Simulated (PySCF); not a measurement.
Species: C5H9N (charge +1 and doublet state).
Geometry (GFN2-xTB, Å), atoms numbered from 1 in this order:
```
atom  x, y, z in Å
C1     2.060   -0.347   -0.339
C2     0.949    0.663   -0.542
N3    -0.328    0.144   -0.261
C4    -0.821   -1.053    0.095
C5    -2.130   -0.615    0.159
C6    -1.666    0.762   -0.235
H7     1.939   -1.203   -0.999
H8     3.018    0.115   -0.559
H9     2.083   -0.701    0.690
H10    0.955    1.041   -1.579
H11    1.108    1.557    0.083
H12   -0.297   -1.978    0.253
H13   -3.082   -1.045    0.390
H14   -2.010    1.127   -1.204
H15   -1.783    1.541    0.519
```

The hyperfine couplings belong to this conformer and change with its torsions.

The species is `CC[N+]1C=CC1` [radical] (charge +1).

Theory: PySCF 2.14.0, UKS B3LYP, pcH-1 on C H N, non-relativistic, mean-field spin-orbit, GIAO. One conformer (not necessarily the lowest) at the GFN2-xTB geometry, without solvent, vibrations or thermal averaging. The geometry wasn't refined by DFT: couplings that depend on bond lengths, twists or pyramidal angles can differ widely from those at the functional's own minimum, by a factor of two or more for some ions and for spin on atoms past the first row. The SCF solution wasn't tested for stability.

Q: Predict the first-order ENDOR lines of N3, H10/H11, H13, H14/H15, H12 and H7/H8/H9 under fast tumbling at B = 1206.3 mT (Q band).

A: ν± = |νn ± a/2|, one line for each electron-spin manifold; νn = |g_N| × 7.62259 MHz/T × B.

```json
{"nuclei": "N3", "isotope": "14N", "g_N": "0.4038", "νn (MHz)": "3.71", "a_iso (MHz)": "26.04", "lower line (MHz)": "9.31", "upper line (MHz)": "16.73"}
{"nuclei": "H10/H11", "isotope": "1H", "g_N": "5.5857", "νn (MHz)": "51.36", "a_iso (MHz)": "105.65", "lower line (MHz)": "1.47", "upper line (MHz)": "104.19"}
{"nuclei": "H13", "isotope": "1H", "g_N": "5.5857", "νn (MHz)": "51.36", "a_iso (MHz)": "-48.13", "lower line (MHz)": "27.29", "upper line (MHz)": "75.43"}
{"nuclei": "H14/H15", "isotope": "1H", "g_N": "5.5857", "νn (MHz)": "51.36", "a_iso (MHz)": "12.43", "lower line (MHz)": "45.15", "upper line (MHz)": "57.58"}
{"nuclei": "H12", "isotope": "1H", "g_N": "5.5857", "νn (MHz)": "51.36", "a_iso (MHz)": "3.46", "lower line (MHz)": "49.63", "upper line (MHz)": "53.09"}
{"nuclei": "H7/H8/H9", "isotope": "1H", "g_N": "5.5857", "νn (MHz)": "51.36", "a_iso (MHz)": "0.76", "lower line (MHz)": "50.98", "upper line (MHz)": "51.74"}
```

Q: Which pairs are centred on the nuclear Larmor frequency, and which on half the coupling?

A: Centred on νn, since |a| < 2νn: H13, H14/H15, H12 and H7/H8/H9. Centred on |a|/2 and split by 2νn: N3 and H10/H11.

Q: At what field would the lower line of H10/H11 fall to zero frequency?

A: Where νn = |a|/2, that is B = 52.83 MHz/(5.5857 × 7.62259 MHz/T) = 1240 mT, as far as first order holds there.

Nuclei that the bonding pattern makes equivalent are averaged, as if the motion that swaps them (rotation, inversion, ring flip) were fast. The 1H value of +105.7 MHz is a mean of couplings from 97.7 to 113.6 MHz in this one geometry, not an average over conformers.

The Mulliken spin populations are largest on C5 (+0.67), N3 (+0.46) and C4 (-0.11). The positive populations add up to 1.22 and the negative ones to -0.22, together 2S = 1. The angles at C5 add up to 360.0°, so it is planar; its axial dipolar tensor and the negative coupling of its proton fit spin in a p orbital normal to that plane.

The SMILES draws the unpaired electron on N3; the largest computed Mulliken spin population is on C5 (0.67 against 0.46).

Run time: the PySCF run behind this (15 atoms in its input) took 38 s of wall time on one thread of Arm Neoverse V1, with a peak memory of 0.95 GiB. The host was shared, so the time is rough.
